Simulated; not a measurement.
Zinc-blende BeSe was calculated with r²SCAN (PAW).

Run with plane-wave cutoff 600 eV, 12×12×12 k mesh, scalar-relativistic PAW data made under PBE.

Computed at the level's own relaxed cell.

Elastic tensor (GPa, Voigt notation, ions relaxed):

```
  134.7    52.2    52.2     0.0     0.0     0.0
   52.2   134.7    52.2     0.0     0.0     0.0
   52.2    52.2   134.7     0.0     0.0     0.0
    0.0     0.0     0.0    70.6     0.0     0.0
    0.0     0.0     0.0     0.0    70.6     0.0
    0.0     0.0     0.0     0.0     0.0    70.6
```

Worked from these constants: the tetragonal shear constant is C′ = (C11 − C12)/2 = 41.2 GPa against C44 = 70.6 GPa, so the tetragonal shear is the softer. The Zener ratio C44/C′ is 1.71 (1 for an isotropic solid), and the Cauchy pressure C12 − C44 is -18.4 GPa. With C11 + 2C12 = 239.1 GPa all three Born conditions hold; they don't test modes at the zone boundary.

Computed values are for the static lattice.
